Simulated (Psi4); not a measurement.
**C2H4OS (SMILES CC(=O)S) at revPBE/def2-SVP**

What is the energy change on altering one bond length of C2H4OS at revPBE/def2-SVP? 

The results are computed with Psi4 1.11.

5 further runs of the same task are left out: 4 that didn't finish, 1 set aside as unsound or not needed.

### 1 The molecule

The species is C2H4OS (8 atoms), meant as a singlet with charge 0. As SMILES, `CC(=O)S`. Geometry: relaxed at PBE0-D4/def2-TZVP. This is one conformer, not always the lowest.

Bond lengths: C1–C2 1.502 Å, C2–O3 1.197 Å, C2–S4 1.790 Å, C1–H5 1.089 Å, C1–H6 1.091 Å, C1–H7 1.093 Å, S4–H8 1.343 Å. Angles: C1–C2–O3 124.3°, C1–C2–S4 112.8°, O3–C2–S4 122.9°, C2–C1–H5 109.1°, C2–C1–H6 111.9°, C2–C1–H7 108.4°, C2–S4–H8 94.2°, H5–C1–H6 110.6°, H5–C1–H7 108.7°, H6–C1–H7 108.0°.

### 2 Energy and forces at revPBE/def2-SVP

Contents of c2h4os_ase.py:

```python
import numpy as np
from ase.calculators.psi4 import Psi4
from ase import Atoms

a = Atoms(['C', 'C', 'O', 'S', 'H', 'H', 'H', 'H'], positions=[
    [0.009370, 1.055190, -0.001860],
    [0.278630, -0.411990, -0.177640],
    [1.155120, -0.860900, -0.857880],
    [-0.880520, -1.440710, 0.717560],
    [0.927940, 1.610960, -0.185020],
    [-0.384160, 1.280630, 0.989940],
    [-0.737970, 1.359090, -0.739990],
    [-0.368420, -2.592290, 0.254890],
])
calc = Psi4(atoms=a, method='revpbe', basis='def2-SVP', memory='2200MB', num_threads=1, charge=0, multiplicity=1, label='psi4-calc')
calc.psi4.set_options({'puream': True, 'e_convergence': 1e-09, 'd_convergence': 1e-08, 'scf_type': 'pk', 'dft_radial_points': 99, 'dft_spherical_points': 590})
a.calc = calc

forces = a.get_forces()
print(f'energy: {a.get_potential_energy():.6f} eV')
print('forces / eV A^-1')
print(np.round(forces, 5))
```

Run with:

```
$ python c2h4os_ase.py
```

psi4-calc.dat:

```text
[...]
  Running in c1 symmetry.
[...]
  Nuclear repulsion =  154.200136318152857
[...]
  Multiplicity = 1
[...]
  Nalpha       = 20
  Nbeta        = 20
[...]
    Number of basis functions: 80
[...]
   @RKS iter   1:  -551.34513641395506    1.49322e-02   1.02721e-02 ADIIS/DIIS
[...]
   @RKS iter  13:  -551.68618621985127   -2.27374e-13   2.22819e-09 DIIS
[...]
    Orbital Energies [Eh]
    ---------------------
    Doubly Occupied:
       1A    -88.057644     2A    -18.768866     3A    -10.012819
       4A     -9.925521     5A     -7.692319     6A     -5.714644
       7A     -5.709862     8A     -5.704487     9A     -0.963832
      10A     -0.717764    11A     -0.663603    12A     -0.489707
      13A     -0.423928    14A     -0.412310    15A     -0.397290
      16A     -0.353734    17A     -0.339300    18A     -0.335852
      19A     -0.235332    20A     -0.218799
[...]
  @RKS Final Energy:  -551.68618621985127
   => Energetics <=
    Nuclear Repulsion Energy =            154.2001363181528575
    One-Electron Energy =               -1064.2303101966203940
    Two-Electron Energy =                 404.8155409905810416
    DFT Exchange-Correlation Energy =     -46.4715533319648131
    Empirical Dispersion Energy =           0.0000000000000000
    VV10 Nonlocal Energy =                  0.0000000000000000
    Total Energy =                       -551.6861862198512654
[...]
 Multipole Moments:
 ------------------------------------------------------------------------------------
     Multipole            Electronic (a.u.)      Nuclear  (a.u.)        Total (a.u.)
 ------------------------------------------------------------------------------------
 L = 1.  Multiply by 2.5417464519 to convert [e a0] to [Debye]
 Dipole X            :         -0.1681272           -0.2074473           -0.3755745
 Dipole Y            :         -3.6524741            4.0221651            0.3696910
 Dipole Z            :          0.2744050           -0.0529574            0.2214476
 Magnitude           :                                                    0.5716351
[...]
  -Total Gradient:
     Atom            X                  Y                   Z
    ------   -----------------  -----------------  -----------------
       1        0.001365581163    -0.000020296591    -0.001549833699
       2        0.010360766914    -0.007872551519    -0.009101726937
       3       -0.025245686154     0.012525262865     0.019824720785
       4        0.015005445362     0.000729561332    -0.011858225971
       5       -0.009342522213    -0.006154174627     0.002042336559
       6        0.004100465828    -0.003525874949    -0.009949725737
       7        0.007459076529    -0.004177483494     0.007304332245
       8       -0.003705048119     0.008493749976     0.003289122291
[...]
```

The script printed:

```text
energy: -15012.145778 eV
forces / eV A^-1
[[-7.02200e-02  1.04000e-03  7.97000e-02]
 [-5.32770e-01  4.04820e-01  4.68030e-01]
 [ 1.29819e+00 -6.44070e-01 -1.01943e+00]
 [-7.71610e-01 -3.75200e-02  6.09770e-01]
 [ 4.80410e-01  3.16460e-01 -1.05020e-01]
 [-2.10850e-01  1.81310e-01  5.11640e-01]
 [-3.83560e-01  2.14810e-01 -3.75600e-01]
 [ 1.90520e-01 -4.36770e-01 -1.69130e-01]]
```

Run time: 13 s. Hardware: 1 thread of Intel Xeon 6975P-C (Granite Rapids), shared host; peak memory 1.2 GiB.

### 3 The distorted shape at the same level

Contents of job.in:

```
memory 2200 mb

molecule m {
  0 1
  C     -0.071407     1.495339     0.050873
  C      0.278630    -0.411990    -0.177640
  O      1.155120    -0.860900    -0.857880
  S     -0.880520    -1.440710     0.717560
  H      0.847163     2.051109    -0.132287
  H     -0.464937     1.720779     1.042673
  H     -0.818747     1.799239    -0.687257
  H     -0.368420    -2.592290     0.254890
  units angstrom
  symmetry c1
  no_reorient
  no_com
}

set {
  reference rks
  puream true
  e_convergence 1e-09
  d_convergence 1e-08
  scf_type pk
  dft_radial_points 99
  dft_spherical_points 590
}

e_tot, wfn = gradient('revpbe/def2-SVP', return_wfn=True)
oeprop(wfn, 'MULLIKEN_CHARGES', 'MAYER_INDICES', 'WIBERG_LOWDIN_INDICES', title='REVPBE')
```

Run with:

```
$ psi4 -i job.in -o job.out -n 1
```

job.out (excerpt; [...] marks lines left out):

```text
[...]
  Running in c1 symmetry.
[...]
  Nuclear repulsion =  145.224925265358962
[...]
  Multiplicity = 1
[...]
  Nalpha       = 20
  Nbeta        = 20
[...]
    Number of basis functions: 80
[...]
   @RKS iter   1:  -551.32776788283320   -2.77291e-01   9.88782e-03 ADIIS/DIIS
[...]
   @RKS iter  13:  -551.64702000541115    2.27374e-13   2.35581e-09 DIIS
[...]
  @RKS Final Energy:  -551.64702000541115
   => Energetics <=
    Nuclear Repulsion Energy =            145.2249252653589622
    One-Electron Energy =               -1046.1896938814365967
    Two-Electron Energy =                 395.6558239318386541
    DFT Exchange-Correlation Energy =     -46.3380753211721483
    Empirical Dispersion Energy =           0.0000000000000000
    VV10 Nonlocal Energy =                  0.0000000000000000
    Total Energy =                       -551.6470200054111501
[...]
 Multipole Moments:
 ------------------------------------------------------------------------------------
     Multipole            Electronic (a.u.)      Nuclear  (a.u.)        Total (a.u.)
 ------------------------------------------------------------------------------------
 L = 1.  Multiply by 2.5417464519 to convert [e a0] to [Debye]
 Dipole X            :          7.9552598           -8.3317326           -0.3764728
 Dipole Y            :         38.7642162          -38.6630954            0.1011208
 Dipole Z            :         -7.9486611            8.1925996            0.2439384
 Magnitude           :                                                    0.4598512
[...]
  -Total Gradient:
     Atom            X                  Y                   Z
    ------   -----------------  -----------------  -----------------
       1       -0.005510609164     0.055289135647     0.007759777246
       2        0.011724254596    -0.054072392621    -0.008184766631
       3       -0.007642841499    -0.006752028026     0.006121016685
       4        0.011230600406    -0.014305811143    -0.008700902640
       5       -0.013370059418     0.001472402855     0.002096331552
       6        0.002007367417     0.004966708430    -0.012048380708
       7        0.006513512237     0.004135635387     0.009161057010
       8       -0.004954370456     0.009263738908     0.003797579516
[...]
  Mulliken Charges: (a.u.)
   Center  Symbol    Alpha    Beta     Spin     Total
       1     C     3.04470  3.04470  0.00000 -0.08940
[...]
```

It took 12 s on 1 thread of Intel Xeon 6975P-C (Granite Rapids), shared host; peak memory 1.1 GiB.

### 4 What came out

At revPBE/def2-SVP:

| quantity | value |
| --- | --- |
| first shape: total energy | -551.68619 Eh |
| first shape: dipole moment | 1.45 D |
| first shape: HOMO energy | -5.95 eV |
| first shape: LUMO energy | -1.37 eV |
| first shape: HOMO–LUMO gap | 4.58 eV |
| first shape: largest force on an atom | 1.772 eV/Å |
| distorted shape: total energy | -551.64702 Eh |
| distorted shape: dipole moment | 1.17 D |
| distorted shape: HOMO energy | -6.05 eV |
| distorted shape: LUMO energy | -1.53 eV |
| distorted shape: HOMO–LUMO gap | 4.52 eV |
| distorted shape: largest force on an atom | 2.885 eV/Å |
| energy change with the C1–C2 bond stretched from 1.502 to 1.953 Å | 1.066 eV |

**Reading.** With the C1–C2 bond stretched from 1.502 to 1.953 Å the energy rises by 1.07 eV (25 kcal/mol). The first shape isn't relaxed at this level, so the change isn't measured from a minimum. The largest force (first shape) is 1.77 eV/Å: the shape isn't a stationary point for this species at this level. Mulliken charges (distorted shape) run from -0.14 on O3 to +0.09 on H8.
